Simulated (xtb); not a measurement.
xtb input (GFN2-xTB):

```bash
xtb mol.xyz --gfn 2 --sp --chrg 0 --uhf 2
```
mol.xyz:
```
9

C      1.52595049     0.66962465    -0.00514131
C      0.01306672     0.83177596     0.01107469
S     -0.76842299    -0.82795444    -0.00401662
H     -2.04530251    -0.41196503     0.01342695
H     -0.30620621     1.36414052     0.90638732
H     -0.32262366     1.38796375    -0.86351038
H      2.00875442     1.64843170     0.00355520
H      1.87121493     0.11325855     0.86772264
H      1.85482770     0.13703792    -0.89891611
```

End of the output:

```
         :::::::::::::::::::::::::::::::::::::::::::::::::::::
         ::                     SUMMARY                     ::
         :::::::::::::::::::::::::::::::::::::::::::::::::::::
         :: total energy             -10.386034086256 Eh    ::
         :: gradient norm              0.113949770164 Eh/a0 ::
         :: HOMO-LUMO gap              1.369957860760 eV    ::
         ::.................................................::
         :: SCC energy               -10.499386947329 Eh    ::
         :: -> isotropic ES            0.002301946998 Eh    ::
         :: -> anisotropic ES         -0.000499561840 Eh    ::
         :: -> anisotropic XC          0.008462145462 Eh    ::
         :: -> dispersion             -0.003824505946 Eh    ::
         :: repulsion energy           0.113352861073 Eh    ::
         :: add. restraining           0.000000000000 Eh    ::
         :: total charge               0.000000000000 e     ::
         :::::::::::::::::::::::::::::::::::::::::::::::::::::

           -------------------------------------------------
          |                Property Printout                |
           -------------------------------------------------

    * Orbital Energies and Occupations

         #    Occupation            Energy/Eh            Energy/eV
      -------------------------------------------------------------
         1        2.0000           -0.7242601             -19.7081
         2        2.0000           -0.6180608             -16.8183
         3        2.0000           -0.5743603             -15.6291
         4        2.0000           -0.5148069             -14.0086
         5        2.0000           -0.5117008             -13.9241
         6        2.0000           -0.4849350             -13.1958
         7        2.0000           -0.4632284             -12.6051
         8        2.0000           -0.4543808             -12.3643
         9        2.0000           -0.4449279             -12.1071
        10        1.0000           -0.4064479             -11.0600
        11        1.0000           -0.1967259              -5.3532 (HOMO)
        12                         -0.1463809              -3.9832 (LUMO)
        13                         -0.0309998              -0.8435
        14                         -0.0129013              -0.3511
        15                         -0.0085754              -0.2333
        16                          0.1143052               3.1104
        17                          0.1547966               4.2122
        18                          0.1586093               4.3160
        19                          0.1847762               5.0280
        20                          0.2148885               5.8474
        21                          0.2326868               6.3317
        22                          0.2841578               7.7323
        23                          0.5020157              13.6605
      -------------------------------------------------------------
                  HL-Gap            0.0503450 Eh            1.3700 eV
             Fermi-level           -0.2986206 Eh           -8.1259 eV

     #   Z          covCN         q      C6AA      α(0)
     1   6 C        3.791    -0.095    22.324     6.729
     2   6 C        3.792    -0.060    21.664     6.628
     3  16 S        1.933    -0.169   148.206    20.490
     4   1 H        0.922     0.118     1.634     1.999
     5   1 H        0.925     0.045     2.380     2.413
     6   1 H        0.925     0.045     2.380     2.413
     7   1 H        0.924     0.029     2.599     2.521
     8   1 H        0.924     0.044     2.402     2.423
     9   1 H        0.924     0.044     2.402     2.423

 Mol. C6AA /au·bohr⁶  :        933.694577
 Mol. C8AA /au·bohr⁸  :      27816.522327
 Mol. α(0) /au        :         48.039132

Wiberg/Mayer (AO) data.
largest (>0.10) Wiberg bond orders for each atom

 ---------------------------------------------------------------------------
     #   Z sym  total        # sym  WBO       # sym  WBO       # sym  WBO
 ---------------------------------------------------------------------------
     1   6 C    3.997 --     2 C    1.036     7 H    0.983     9 H    0.979
                             8 H    0.979
     2   6 C    3.906 --     1 C    1.036     3 S    0.975     5 H    0.921
                             6 H    0.921
     3  16 S    2.068 --     2 C    0.975     4 H    0.921
     4   1 H    0.982 --     3 S    0.921
     5   1 H    0.995 --     2 C    0.921
     6   1 H    0.995 --     2 C    0.921
     7   1 H    0.999 --     1 C    0.983
     8   1 H    0.998 --     1 C    0.979
     9   1 H    0.998 --     1 C    0.979
 ---------------------------------------------------------------------------

Topologies differ in total number of bonds
Writing topology from bond orders to xtbtopo.mol

molecular dipole:
                 x           y           z       tot (Debye)
 q only:       -0.121       0.305       0.005
   full:       -0.061       1.094       0.015       2.786
molecular quadrupole (traceless):
                xx          xy          yy          xz          yz          zz
 q only:        1.764      -0.155      -1.062      -0.025      -0.003      -0.702
  q+dip:        2.349      -1.774      -3.230      -0.037      -0.039       0.881
   full:        2.269      -1.818      -3.407      -0.035      -0.044       1.138

           -------------------------------------------------
          | TOTAL ENERGY              -10.386034086256 Eh   |
          | GRADIENT NORM               0.113949770164 Eh/α |
          | HOMO-LUMO GAP               1.369957860760 eV   |
           -------------------------------------------------

------------------------------------------------------------------------
------------------------------------------------------------------------
 total:
 SCF:
Note: The following floating-point exceptions are signalling: IEEE_UNDERFLOW_FLAG IEEE_DENORMAL
normal termination of xtb
```
